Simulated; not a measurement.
Species: Ge, charge 0, triplet.

Total energies in hartree. Open shells are spin-unrestricted; no spin-orbit coupling. Correlated methods leave the cores frozen (noble-gas shells, and filled d and f shells in the p block). No relativity.

```tsv
species	HF/aug-cc-pVTZ	CCSD(T)/aug-cc-pVTZ	HF/aug-cc-pVQZ	CCSD(T)/aug-cc-pVQZ	CCSDT(Q)/aug-cc-pVQZ
1: Ge (triplet)	-2075.36117	-2075.42863	-2075.36360	-2075.43305	-2075.43359
2: Ge- (quartet)	-2075.39339	-2075.47868	-2075.39568	-2075.48365	-2075.48453
```

Work out the electron affinity (Ge- (quartet) against Ge (triplet)) in eV: take Hartree-Fock from aug-cc-pVQZ, extrapolate the CCSD(T) correlation energy as X^-3 (X = 3, 4), and add CCSDT(Q) - CCSD(T) in aug-cc-pVQZ. 1 hartree = 27.211 eV.


Species 1: correlation (64·(-0.06945) - 27·(-0.06746))/37 = -0.07090; step -0.00054; E1 = -2075.36360 + (-0.07090) + (-0.00054) = -2075.43504
Species 2: correlation (64·(-0.08797) - 27·(-0.08529))/37 = -0.08993; step -0.00088; E2 = -2075.39568 + (-0.08993) + (-0.00088) = -2075.48649
+1·E1 -1·E2 = 0.05145 hartree = 1.40 eV. Measured: 1.23 eV (pymatgen's periodic table). The composite differs from it by +0.17 eV; core, relativistic and spin-orbit terms are not in it. Spin-orbit coupling is the largest of these: it lowers the neutral atom's ³P₀ ground level below the average of its ³P term, while the anion's ⁴S term has no first-order splitting, so leaving it out makes the affinity too large.
